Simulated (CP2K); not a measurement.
**UPBE/TZV2P-MOLOPT-PBE-GTH (core potential) run of BNH2Cl (SMILES N[B]Cl)**

Aim: the vertical ionisation energy of BNH2Cl at UPBE/TZV2P-MOLOPT-PBE-GTH (core potential), from 2 runs. 

The calculation is run with CP2K 2026.2.

1 further run of the same task is left out (set aside as unsound or not needed).

**1. Starting point**

BNH2Cl has 5 atoms, charge 0, and is taken as a doublet. As SMILES, `N[B]Cl`. Geometry: relaxed at PBE0-D4/def2-TZVP. This is one conformer, not always the lowest.

Bond lengths: N1–B2 1.376 Å, B2–Cl3 1.746 Å, N1–H4 1.005 Å, N1–H5 1.010 Å. Angles: N1–B2–Cl3 124.3°, B2–N1–H4 122.3°, B2–N1–H5 123.4°, H4–N1–H5 114.3°.

**2. The energy at UPBE/TZV2P-MOLOPT-PBE-GTH (core potential)**

mol.inp

```
&GLOBAL
    PROJECT mol
    RUN_TYPE ENERGY
    PRINT_LEVEL MEDIUM
&END

&FORCE_EVAL
    METHOD QS
    &DFT
        BASIS_SET_FILE_NAME BASIS_MOLOPT_UZH
        POTENTIAL_FILE_NAME POTENTIAL_UZH
        MULTIPLICITY 2
        UKS T
        ! Quickstep
        &QS
            METHOD GPW
            EPS_DEFAULT 1.0E-10
        &END
        ! real-space grids
        &MGRID
            CUTOFF 400
            REL_CUTOFF 50
            NGRIDS 4
        &END
        &POISSON
            PERIODIC NONE
            POISSON_SOLVER MULTIPOLE
        &END
        ! self-consistent field
        &SCF
            SCF_GUESS ATOMIC
            EPS_SCF 1.0E-06
            MAX_SCF 30
            &OT
                MINIMIZER CG
                PRECONDITIONER FULL_ALL
            &END
            &OUTER_SCF
                EPS_SCF 1.0E-06
                MAX_SCF 10
            &END
        &END
        ! exchange and correlation
        &XC
            &XC_FUNCTIONAL PBE
            &END
        &END
        &PRINT
            &MOMENTS
                PERIODIC F
                REFERENCE COM
                MAX_MOMENT 1
            &END
            &MO_CUBES
                NLUMO 1
                NHOMO -1
                WRITE_CUBE F
            &END
            &HIRSHFELD OFF
            &END
        &END
    &END
    &SUBSYS
        &CELL
            ABC 9.5 9.5 8.8
            PERIODIC NONE
        &END
        &COORD
            N     -0.334000     0.412100    -0.256700
            B     -0.098400    -0.544600     0.704400
            Cl     1.343200    -1.526200     0.784600
            H     -1.176700     0.959900    -0.273100
            H      0.315800     0.625100    -1.000600
        &END
        &TOPOLOGY
            &CENTER_COORDINATES
            &END
        &END
        &KIND N
            BASIS_SET TZV2P-MOLOPT-PBE-GTH-q5
            POTENTIAL GTH-PBE-q5
        &END
        &KIND B
            BASIS_SET TZV2P-MOLOPT-PBE-GTH-q3
            POTENTIAL GTH-PBE-q3
        &END
        &KIND Cl
            BASIS_SET TZV2P-MOLOPT-PBE-GTH-q7
            POTENTIAL GTH-PBE-q7
        &END
        &KIND H
            BASIS_SET TZV2P-MOLOPT-PBE-GTH-q1
            POTENTIAL GTH-PBE-q1
        &END
    &END
&END
```

The run is started by

```console
OMP_NUM_THREADS=1 cp2k.psmp mol.inp > mol.out
```

The log of the run:

```text
CP2K| version string:                                       CP2K version 2026.2
[...]
 GLOBAL| Method name                                                        CP2K
[...]
 GLOBAL| Run type                                                         ENERGY
[...]
 DFT| Spin unrestricted (spin-polarized) Kohn-Sham calculation               UKS
 DFT| Multiplicity                                                             2
[...]
 DFT| Charge                                                                   0
[...]
 FUNCTIONAL| PBE:
 QS| Method:                                                                 GPW
[...]
 QS| Density cutoff [a.u.]:                                                200.0
[...]
 QS| Relative density cutoff [a.u.]:                                        25.0
[...]
                             - Atoms:                                          5
[...]
                             - Spherical basis functions:                    115
[...]
 Number of electrons:                                                          9
[...]
     1 OT CG       0.15E+00    1.2     0.07531190       -26.7983480510 -2.68E+01
[...]
    26 OT CG       0.22E+00    1.3     0.00000058       -28.9482167814 -2.26E-10
  *** SCF run converged in    26 steps ***
[...]
  Overlap energy of the core charge distribution:               0.00000195508397
  Self energy of the core charge distribution:                -67.41619676715615
  Core Hamiltonian energy:                                     18.11423152272508
  Hartree energy:                                              27.57204821401901
  Exchange-correlation energy:                                 -7.21830170602415
  Total energy:                                               -28.94821678135224
[...]
                     Mulliken Population Analysis
 #  Atom  Element  Kind  Atomic population (alpha,beta) Net charge  Spin moment
       1     N        1         2.590586     2.613939    -0.204525    -0.023353
       2     B        2         1.701864     0.789770     0.508366     0.912094
       3     Cl       3         3.688391     3.639780    -0.328172     0.048611
       4     H        4         0.493439     0.490469     0.016092     0.002970
       5     H        4         0.525720     0.466042     0.008238     0.059679
 # Total charge and spin        9.000000     8.000000    -0.000000     1.000000
[...]
  Dipole moment [Debye]
    X= -0.7042049E+00 Y=  0.1881933E+01 Z= -0.1725624E+01  Total=      2.6486515
[...]
 WARNING : did not converge in ot_eigensolver
 number of iterations          299  exceeded maximum
 current gradient / target gradient   2.3818264865755102E-004  /    1.0000000000000001E-005
[...]
 HOMO - LUMO gap [eV] :    5.236496
 ENERGY| Total FORCE_EVAL ( QS ) energy [hartree]            -28.948216781352237
[...]
```

It took 57 s on 1 thread of Arm Neoverse V2, shared host; peak memory 0.84 GiB.

**3. The singlet cation**

molecule.xyz

```xyz
5

N     -0.334000     0.412100    -0.256700
B     -0.098400    -0.544600     0.704400
Cl     1.343200    -1.526200     0.784600
H     -1.176700     0.959900    -0.273100
H      0.315800     0.625100    -1.000600
```

molecule.inp

```
&FORCE_EVAL
    METHOD QS
    &DFT
        BASIS_SET_FILE_NAME BASIS_MOLOPT_UZH
        POTENTIAL_FILE_NAME POTENTIAL_UZH
        CHARGE 1
        MULTIPLICITY 1
        &QS
            METHOD GPW
            EPS_DEFAULT 1.0E-10
        &END QS
        &MGRID
            CUTOFF 400
            REL_CUTOFF 50
            NGRIDS 4
        &END MGRID
        &POISSON
            PERIODIC NONE
            POISSON_SOLVER MULTIPOLE
        &END POISSON
        &SCF
            SCF_GUESS ATOMIC
            EPS_SCF 1.0E-06
            MAX_SCF 150
            ADDED_MOS 5
            &DIAGONALIZATION
                ALGORITHM STANDARD
            &END DIAGONALIZATION
            &MIXING
                METHOD BROYDEN_MIXING
                ALPHA 0.3
                NBUFFER 8
            &END MIXING
        &END SCF
        &XC
            &XC_FUNCTIONAL PBE
            &END XC_FUNCTIONAL
        &END XC
        &PRINT
            &MOMENTS
                PERIODIC F
                REFERENCE COM
                MAX_MOMENT 1
            &END MOMENTS
            &MO ON
                ENERGIES T
                OCCUPATION_NUMBERS T
                NDIGITS 6
                &EACH
                    QS_SCF 0
                &END EACH
                ADD_LAST NUMERIC
            &END MO
            &HIRSHFELD OFF
            &END HIRSHFELD
        &END PRINT
    &END DFT
    &SUBSYS
        &CELL
            ABC [angstrom] 9.5 9.5 8.8
            PERIODIC NONE
        &END CELL
        &TOPOLOGY
            COORD_FILE_NAME molecule.xyz
            COORD_FILE_FORMAT XYZ
            &CENTER_COORDINATES
            &END CENTER_COORDINATES
        &END TOPOLOGY
        &KIND N
            BASIS_SET TZV2P-MOLOPT-PBE-GTH-q5
            POTENTIAL GTH-PBE-q5
        &END KIND
        &KIND B
            BASIS_SET TZV2P-MOLOPT-PBE-GTH-q3
            POTENTIAL GTH-PBE-q3
        &END KIND
        &KIND Cl
            BASIS_SET TZV2P-MOLOPT-PBE-GTH-q7
            POTENTIAL GTH-PBE-q7
        &END KIND
        &KIND H
            BASIS_SET TZV2P-MOLOPT-PBE-GTH-q1
            POTENTIAL GTH-PBE-q1
        &END KIND
    &END SUBSYS
&END FORCE_EVAL

&GLOBAL
    PROJECT_NAME molecule
    RUN_TYPE ENERGY
    PRINT_LEVEL MEDIUM
&END GLOBAL
```

The run is started by

```console
OMP_NUM_THREADS=1 cp2k.psmp -i molecule.inp > molecule.out 2>&1
```

The log of the run:

```text
CP2K| version string:                                       CP2K version 2026.2
[...]
 GLOBAL| Method name                                                        CP2K
[...]
 GLOBAL| Run type                                                         ENERGY
[...]
 DFT| Spin restricted Kohn-Sham (RKS) calculation                            RKS
 DFT| Multiplicity                                                             1
[...]
 DFT| Charge                                                                   1
[...]
 FUNCTIONAL| PBE:
 QS| Method:                                                                 GPW
[...]
 QS| Density cutoff [a.u.]:                                                200.0
[...]
 QS| Relative density cutoff [a.u.]:                                        25.0
[...]
                             - Atoms:                                          5
[...]
                             - Spherical basis functions:                    115
[...]
 Number of electrons:                                                         16
[...]
     1 NoMix/Diag. 0.30E+00    0.8     1.18488423       -28.0567826018 -2.81E+01
[...]
    22 Broy./Diag. 0.30E+00    1.0     0.00000035       -28.6442192665 -2.95E-06
  *** SCF run converged in    22 steps ***
[...]
  Overlap energy of the core charge distribution:               0.00000195508397
  Self energy of the core charge distribution:                -67.41619676715615
  Core Hamiltonian energy:                                     17.66660275659830
  Hartree energy:                                              27.99241076352966
  Exchange-correlation energy:                                 -6.88703797458680
  Total energy:                                               -28.64421926653102
[...]
                     Mulliken Population Analysis
 #  Atom  Element  Kind  Atomic population                           Net charge
       1     N        1          5.127288                             -0.127288
       2     B        2          2.083341                              0.916659
       3     Cl       3          6.971493                              0.028507
       4     H        4          0.921949                              0.078051
       5     H        4          0.895929                              0.104071
 # Total charge                             16.000000                  1.000000
[...]
  Dipole moment [Debye]
    X= -0.3126443E+01 Y=  0.2740564E+01 Z= -0.9072475E+00  Total=      4.2554011
 ENERGY| Total FORCE_EVAL ( QS ) energy [hartree]            -28.644219266531024
[...]
```

It took 21 s on 1 thread of Arm Neoverse V2, shared host; peak memory 1.2 GiB.

**4. Results**

At UPBE/TZV2P-MOLOPT-PBE-GTH (core potential):

```
                                          quantity         value
                      doublet BNH2Cl: total energy  -28.94822 Eh
                     doublet BNH2Cl: dipole moment        2.65 D
doublet BNH2Cl: HOMO energy (highest over α and β)      -4.63 eV
 doublet BNH2Cl: LUMO energy (lowest over α and β)      -1.95 eV
                              doublet BNH2Cl: ⟨S²⟩         0.754
                      singlet cation: total energy  -28.64422 Eh
                       singlet cation: HOMO energy     -13.99 eV
                       singlet cation: LUMO energy     -11.49 eV
                     singlet cation: HOMO–LUMO gap       2.50 eV
vertical ionisation energy (to the singlet cation)      8.272 eV
```

In words: The vertical ionisation energy comes to 8.27 eV (798 kJ/mol). Only the singlet of the ionised species was computed; a triplet could lie lower.
